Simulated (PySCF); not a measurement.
## Partners of phosphorus trifluoride

Gas-phase complexes of phosphorus trifluoride, each in one structure from a short search with a few starts, optimised by PBE0-D3(BJ)/def2-SVPD; other ways of binding may lie lower. Energies in kcal/mol, wB97M-D3(BJ)/def2-SVPD, counterpoise-corrected (PySCF): interaction is complex less parts frozen as they stand in it, binding adds what it costs to deform them. Contacts are written partner···phosphorus trifluoride; electrostatic, Pauli and orbital are terms of the uncorrected same energy, whose rest is dispersion or correlation.

2 other partners are left out, for which the search missed the form known or expected to bind best.

Frequency runs check only 2 of the 4 structures; these show no clear imaginary mode. 2 further partners within 0.25 kcal/mol of a listed one are not ranked.

Q: Order these partners of phosphorus trifluoride by binding energy, strongest first: formaldehyde, methylamine, dimethyl ether, ethylene.

A: methylamine (-7.1), dimethyl ether (-5.7), formaldehyde (-4.7), ethylene (-2.3).
| partner | contact | distance (Å) | binding | interaction | electrostatic | Pauli | orbital |
| --- | --- | --- | --- | --- | --- | --- | --- |
| methylamine | N···P | 2.52 | -7.1 | -8.1 | -28.9 | 38.0 | -16.5 |
| dimethyl ether | O···P | 2.60 | -5.7 | -5.8 | -15.6 | 19.2 | -8.7 |
| formaldehyde | O···P | 2.78 | -4.7 | -4.8 | -9.7 | 10.2 | -4.7 |
| ethylene | C···P | 3.36 | -2.3 | -2.2 | -3.5 | 4.0 | -2.1 |

Cost: 8 timed runs behind this (inputs of 8 to 13 atoms) took 21 s to 14 min of wall time each (median 47 s), on one thread of various AMD EPYC, Arm Neoverse and Intel Xeon processors. The hosts were shared, so the times are rough.
